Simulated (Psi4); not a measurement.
# CH3Al (SMILES C[Al]): TPSS/cc-pVTZ, part 2 of 2

Psi4 1.11. The steps go on from the part before.

## 3. The triplet at the same level

The input, job.inp:

```
memory 2.2 GB

molecule m {
  0 3
  C     -0.24796986    -0.10867815     0.10204521
  Al     2.97195338     1.30247483    -1.22308744
  H     -0.43603541    -2.13059062    -0.32459826
  H     -0.38758283     0.09427844     2.16235691
  H     -1.90036528     0.84251550    -0.71671643
  units bohr
  symmetry c1
  no_reorient
  no_com
}

set reference uks
set puream true
set e_convergence 1e-09
set d_convergence 1e-08
set scf_type pk
set dft_radial_points 99
set dft_spherical_points 590
set maxiter 100

E = gradient("tpss/cc-pVTZ")
```

Launch:

```bash
$ psi4 -i job.inp -o job.out -n 1
```

job.out:

```text
Psi4 1.11 release

gradient() will perform analytic gradient computation.

   => Loading Basis Set <=

    Name: CC-PVTZ
    Role: ORBITAL
    Keyword: BASIS

         ---------------------------------------------------------
                                   SCF
                              UKS Reference
                        1 Threads,   2098 MiB Core
         ---------------------------------------------------------

  ==> Geometry <==

    Molecular point group: c1
    Full point group: C1

    Geometry (in Bohr), charge = 0, multiplicity = 3:

       Center              X                  Y                   Z               Mass
    ------------   -----------------  -----------------  -----------------  -----------------
         C           -0.247969860000    -0.108678150000     0.102045210000    12.000000000000
         AL           2.971953380000     1.302474830000    -1.223087440000    26.981538530000
         H           -0.436035410000    -2.130590620000    -0.324598260000     1.007825032230
         H           -0.387582830000     0.094278440000     2.162356910000     1.007825032230
         H           -1.900365280000     0.842515500000    -0.716716430000     1.007825032230

  Running in c1 symmetry.

  Rotational constants: A =      5.36322  B =      0.17999  C =      0.17999 [cm^-1]
  Rotational constants: A = 160785.41805  B =   5395.97686  C =   5395.97595 [MHz]
  Nuclear repulsion =   38.261471716125293

  Charge       = 0
  Multiplicity = 3
  Electrons    = 22
  Nalpha       = 12
  Nbeta        = 10

  ==> Algorithm <==

  SCF Algorithm Type is PK.
  DIIS enabled.
  MOM disabled.
  Fractional occupation disabled.
  Guess Type is SAD.
  Energy threshold   = 1.00e-09
  Density threshold  = 1.00e-08
  Integral threshold = 1.00e-12

  ==> Primary Basis <==

  Basis Set: CC-PVTZ
    Blend: CC-PVTZ
    Number of shells: 40
    Number of basis functions: 106
    Number of Cartesian functions: 119
    Spherical Harmonics?: true
    Max angular momentum: 3

  ==> DFT Potential <==

   => LibXC <=

    Version 7.1.2

   => Composite Functional: TPSS <=

    TPSS Meta-GGA XC Functional

    Deriv               =              1
    GGA                 =           TRUE
    Meta                =           TRUE

    Exchange Hybrid     =          FALSE
    MP2 Hybrid          =          FALSE

   => Exchange Functionals <=

    1.0000   XC_MGGA_X_TPSS

   => Correlation Functionals <=

    1.0000   XC_MGGA_C_TPSS

   => LibXC Density Thresholds  <==

    XC_MGGA_C_TPSS:  1.00E-15
    XC_MGGA_X_TPSS:  1.00E-15

   => Molecular Quadrature <=

    Radial Scheme          =       TREUTLER
    Pruning Scheme         =           NONE
    Nuclear Scheme         =       TREUTLER

    Blocking Scheme        =         OCTREE
    BS radius alpha        =              1
    Pruning alpha          =              1
    Radial Points          =             99
    Spherical Points       =            590
    Total Points           =         279007
    Total Blocks           =           2090
    Max Points             =            256
    Max Functions          =            106
    Weights Tolerance      =       1.00E-15

  ==> Integral Setup <==

  Using in-core PK algorithm.
   Calculation information:
      Number of atoms:                   5
      Number of AO shells:              40
      Number of primitives:            110
      Number of atomic orbitals:       119
      Number of basis functions:       106

      Integral cutoff                 1.00e-12
      Number of threads:                 1

  Performing in-core PK
  Using 32165912 doubles for integral storage.
  We computed 336610 shell quartets total.
  Whereas there are 336610 unique shell quartets.

  ==> DiskJK: Disk-Based J/K Matrices <==

    J tasked:                  Yes
    K tasked:                   No
    wK tasked:                  No
    Memory [MiB]:              963
    Schwarz Cutoff:          1E-12

  Cached 25.0% of DFT collocation blocks in 0.509 [GiB].

  Minimum eigenvalue in the overlap matrix is 1.8720244383E-03.
  Reciprocal condition number of the overlap matrix is 2.7433845858E-04.
    Using symmetric orthogonalization.

  ==> Pre-Iterations <==

  SCF Guess: Superposition of Atomic Densities via on-the-fly atomic UHF (no occupation information).

   -------------------------
    Irrep   Nso     Nmo
   -------------------------
     A        106     106
   -------------------------
    Total     106     106
   -------------------------

  ==> Iterations <==

                        Total Energy        Delta E     RMS |[F,P]|

   @UKS iter SAD:  -281.79689711398407   -2.81797e+02   0.00000e+00
   @UKS iter   1:  -281.85170413748671   -5.48070e-02   8.59995e-03 ADIIS/DIIS
   @UKS iter   2:  -280.36511695951612    1.48659e+00   1.27001e-02 ADIIS/DIIS
   @UKS iter   3:  -282.24370700799221   -1.87859e+00   1.79488e-03 ADIIS/DIIS
   @UKS iter   4:  -282.27180133830757   -2.80943e-02   1.11120e-03 ADIIS/DIIS
   @UKS iter   5:  -282.28690090463374   -1.50996e-02   1.14687e-04 ADIIS/DIIS
   @UKS iter   6:  -282.28701866985517   -1.17765e-04   6.41098e-05 DIIS
   @UKS iter   7:  -282.28705768356332   -3.90137e-05   1.14970e-05 DIIS
   @UKS iter   8:  -282.28705879618508   -1.11262e-06   3.39169e-06 DIIS
   @UKS iter   9:  -282.28705890477107   -1.08586e-07   1.10862e-06 DIIS
[... 27 lines of further cycles ...]
   @UKS iter  37:  -282.28705878309876    4.46761e-09   6.62548e-07 DIIS
   @UKS iter  38:  -282.28705878625226   -3.15350e-09   4.23009e-07 DIIS
   @UKS iter  39:  -282.28705878672980   -4.77542e-10   3.69182e-07 DIIS
   @UKS iter  40:  -282.28705878907317   -2.34337e-09   2.58093e-08 DIIS
   @UKS iter  41:  -282.28705878616677    2.90640e-09   4.29088e-07 DIIS
   @UKS iter  42:  -282.28705878871722   -2.55045e-09   1.01612e-07 DIIS
   @UKS iter  43:  -282.28705878781244    9.04777e-10   2.40800e-07 DIIS
   @UKS iter  44:  -282.28705878891503   -1.10259e-09   1.86294e-08 DIIS
   @UKS iter  45:  -282.28705878870176    2.13277e-10   1.10332e-08 DIIS
   @UKS iter  46:  -282.28705878866060    4.11546e-11   6.95666e-09 DIIS
  Energy and wave function converged.

  ==> Post-Iterations <==

   Electrons on quadrature grid:
      Nalpha   =   12.0000000563 ; deviation = 5.633e-08
      Nbeta    =   10.0000000697 ; deviation = 6.970e-08
      Ntotal   =   22.0000001260 ; deviation = 1.260e-07

   @Spin Contamination Metric:   2.278294860E-03
   @S^2 Expected:                2.000000000E+00
   @S^2 Observed:                2.002278295E+00
   @S   Expected:                1.000000000E+00
   @S   Observed:                1.000000000E+00

    Orbital Energies [Eh]
    ---------------------

    Alpha Occupied:

       1A    -55.657216     2A     -9.990272     3A     -4.000015
       4A     -2.573372     5A     -2.567624     6A     -2.567214
       7A     -0.645976     8A     -0.371307     9A     -0.368590
      10A     -0.341325    11A     -0.219316    12A     -0.110726

    Alpha Virtual:

      13A     -0.094011    14A      0.000131    15A      0.073403
      16A      0.080124    17A      0.082837    18A      0.126383
      19A      0.128088    20A      0.134741    21A      0.152896
      22A      0.156353    23A      0.184192    24A      0.185201
      25A      0.188544    26A      0.297042    27A      0.302643
      28A      0.304725    29A      0.386378    30A      0.425043
      31A      0.426142    32A      0.465450    33A      0.577200
      34A      0.579450    35A      0.622940    36A      0.669065
      37A      0.673185    38A      0.681420    39A      0.684956
      40A      0.707157    41A      0.713257    42A      0.743839
      43A      0.747568    44A      0.769368    45A      0.864285
      46A      0.966095    47A      0.973074    48A      0.996699
      49A      1.006177    50A      1.009548    51A      1.063649
      52A      1.157256    53A      1.160762    54A      1.169048
      55A      1.307003    56A      1.309649    57A      1.384569
      58A      1.387344    59A      1.519906    60A      1.537913
      61A      1.964152    62A      1.978493    63A      2.189104
      64A      2.225993    65A      2.227283    66A      2.385149
      67A      2.679834    68A      2.694331    69A      2.696191
      70A      2.813882    71A      2.894772    72A      2.898029
      73A      2.976337    74A      2.977396    75A      3.049319
      76A      3.049827    77A      3.071780    78A      3.307663
      79A      3.350749    80A      3.429242    81A      3.431291
      82A      3.502174    83A      3.504577    84A      3.517778
      85A      3.752598    86A      3.753050    87A      3.902700
      88A      3.978095    89A      3.979372    90A      4.103672
      91A      4.105716    92A      4.124762    93A      4.257691
      94A      4.499532    95A      4.698860    96A      4.700157
      97A      4.910610    98A      5.069920    99A      5.112443
     100A      5.115343   101A      5.220302   102A      5.335839
     103A      5.336227   104A      5.913506   105A      5.916869
     106A     12.157407

    Beta Occupied:

       1A    -55.653052     2A     -9.985661     3A     -3.994696
       4A     -2.569800     5A     -2.561049     6A     -2.558706
       7A     -0.636229     8A     -0.368260     9A     -0.363079
      10A     -0.305275

    Beta Virtual:

      11A     -0.156646    12A     -0.058549    13A     -0.054091
      14A      0.018799    15A      0.087359    16A      0.089936
      17A      0.093630    18A      0.144152    19A      0.157401
      20A      0.162343    21A      0.169943    22A      0.172559
      23A      0.206087    24A      0.214464    25A      0.223712
      26A      0.309058    27A      0.309180    28A      0.309592
      29A      0.406936    30A      0.432147    31A      0.435280
      32A      0.472750    33A      0.588889    34A      0.591245
      35A      0.631975    36A      0.689469    37A      0.696375
      38A      0.712940    39A      0.716442    40A      0.735534
      41A      0.747837    42A      0.776746    43A      0.777504
      44A      0.804277    45A      0.868473    46A      0.983007
      47A      0.985482    48A      1.012005    49A      1.012807
      50A      1.016001    51A      1.077003    52A      1.165986
      53A      1.167950    54A      1.175079    55A      1.313061
      56A      1.316146    57A      1.393269    58A      1.396256
      59A      1.529479    60A      1.546750    61A      1.971087
      62A      1.986479    63A      2.199596    64A      2.236986
      65A      2.239384    66A      2.398724    67A      2.695981
      68A      2.704442    69A      2.707119    70A      2.828984
      71A      2.908941    72A      2.913361    73A      2.987913
      74A      2.989695    75A      3.067469    76A      3.068301
      77A      3.086935    78A      3.322711    79A      3.355247
      80A      3.436981    81A      3.440501    82A      3.511668
      83A      3.514692    84A      3.532559    85A      3.765744
      86A      3.766999    87A      3.908882    88A      3.982716
      89A      3.984294    90A      4.110074    91A      4.112589
      92A      4.128738    93A      4.265426    94A      4.513268
      95A      4.711420    96A      4.713512    97A      4.927228
      98A      5.090795    99A      5.129596   100A      5.133235
     101A      5.245072   102A      5.354711   103A      5.355529
     104A      5.936275   105A      5.940387   106A     12.170393

    Final Occupation by Irrep:
              A
    DOCC [    10 ]
    SOCC [     2 ]
    NA   [    12 ]
    NB   [    10 ]

  @UKS Final Energy:  -282.28705878866060

   => Energetics <=

    Nuclear Repulsion Energy =             38.2614717161252926
    One-Electron Energy =                -465.5014617328813529
    Two-Electron Energy =                 170.1235225355052307
    DFT Exchange-Correlation Energy =     -25.1705913074098042
    Empirical Dispersion Energy =           0.0000000000000000
    VV10 Nonlocal Energy =                  0.0000000000000000
    Total Energy =                       -282.2870587886606017

  UHF NO Occupations:
  HONO-2 :   10  A 1.9990032
  HONO-1 :   11  A 1.0000000
  HONO-0 :   12  A 1.0000000
  LUNO+0 :   13  A 0.0009968
  LUNO+1 :   14  A 0.0000506
  LUNO+2 :   15  A 0.0000470
  LUNO+3 :   16  A 0.0000407

Computation Completed

Properties will be evaluated at   0.000000,   0.000000,   0.000000 [a0]

Properties computed using the SCF density matrix

 Multipole Moments:

 ------------------------------------------------------------------------------------
     Multipole            Electronic (a.u.)      Nuclear  (a.u.)        Total (a.u.)
 ------------------------------------------------------------------------------------

 L = 1.  Multiply by 2.5417464519 to convert [e a0] to [Debye]
 Dipole X            :        -34.6696108           34.4235913           -0.2460196
 Dipole Y            :        -15.2119830           15.0863072           -0.1256758
 Dipole Z            :         14.2633006          -14.1668232            0.0964774
 Magnitude           :                                                    0.2926225

 ------------------------------------------------------------------------------------

	total time  =        284 seconds =       4.73 minutes

         ------------------------------------------------------------
                                   SCF GRAD
         ------------------------------------------------------------

  ==> Geometry <==

    Molecular point group: c1
    Full point group: C1

    Geometry (in Bohr), charge = 0, multiplicity = 3:

       Center              X                  Y                   Z               Mass
    ------------   -----------------  -----------------  -----------------  -----------------
         C           -0.247969860000    -0.108678150000     0.102045210000    12.000000000000
         AL           2.971953380000     1.302474830000    -1.223087440000    26.981538530000
         H           -0.436035410000    -2.130590620000    -0.324598260000     1.007825032230
         H           -0.387582830000     0.094278440000     2.162356910000     1.007825032230
         H           -1.900365280000     0.842515500000    -0.716716430000     1.007825032230

  Nuclear repulsion =   38.261471716125293

  ==> Basis Set <==

  Basis Set: CC-PVTZ
    Blend: CC-PVTZ
    Number of shells: 40
    Number of basis functions: 106
    Number of Cartesian functions: 119
    Spherical Harmonics?: true
    Max angular momentum: 3

  ==> DirectJKGrad: Integral-Direct SCF Gradients <==

    Gradient:                    1
    J tasked:                  Yes
    K tasked:                   No
    wK tasked:                  No
    Integrals threads:           1
    Schwarz Cutoff:          1E-12

  ==> DFT Potential <==

   => LibXC <=

    Version 7.1.2

   => Composite Functional: TPSS <=

    TPSS Meta-GGA XC Functional

    Deriv               =              1
    GGA                 =           TRUE
    Meta                =           TRUE

    Exchange Hybrid     =          FALSE
    MP2 Hybrid          =          FALSE

   => Exchange Functionals <=

    1.0000   XC_MGGA_X_TPSS

   => Correlation Functionals <=

    1.0000   XC_MGGA_C_TPSS

   => LibXC Density Thresholds  <==

    XC_MGGA_C_TPSS:  1.00E-15
    XC_MGGA_X_TPSS:  1.00E-15

   => Molecular Quadrature <=

    Radial Scheme          =       TREUTLER
    Pruning Scheme         =           NONE
    Nuclear Scheme         =       TREUTLER

    Blocking Scheme        =         OCTREE
    BS radius alpha        =              1
    Pruning alpha          =              1
    Radial Points          =             99
    Spherical Points       =            590
    Total Points           =         279007
    Total Blocks           =           2090
    Max Points             =            256
    Max Functions          =            106
    Weights Tolerance      =       1.00E-15

  -Total Gradient:
     Atom            X                  Y                   Z
    ------   -----------------  -----------------  -----------------
       1        0.014548995240     0.012099211303    -0.004454443045
       2       -0.004855723347    -0.003682408278     0.001581670857
       3       -0.002679596481    -0.001642270131     0.000966190565
       4       -0.003517070625    -0.003384487923     0.000947994551
       5       -0.003496693445    -0.003390306826     0.000958735314

	total time  =         22 seconds =       0.37 minutes

    Psi4 run time: 0:05:06.36
```

Run time: 5.1 min. Hardware: 1 thread of Intel Xeon Platinum 8259CL at 2.50GHz (Skylake/Cascade Lake), shared host; peak memory 1.2 GiB.

## 4. What came out

The summary covers parts 1 to 2.

Level: TPSS/cc-pVTZ.

| quantity | value |
| --- | --- |
| singlet: total energy | -282.35373 Eh |
| singlet: dipole moment | 0.86 D |
| singlet: HOMO energy | -4.75 eV |
| singlet: LUMO energy | -2.02 eV |
| singlet: HOMO–LUMO gap | 2.73 eV |
| singlet: largest force on an atom | 0.231 eV/Å |
| triplet: total energy | -282.28706 Eh |
| triplet: dipole moment | 0.74 D |
| triplet: HOMO energy (highest over α and β) | -3.01 eV |
| triplet: ⟨S²⟩ | 2.002 |
| triplet: largest force on an atom | 1.000 eV/Å |
| vertical energy of the triplet above the singlet | 1.814 eV |

**Reading.** At this shape the triplet lies 1.81 eV (42 kcal/mol) above the singlet.
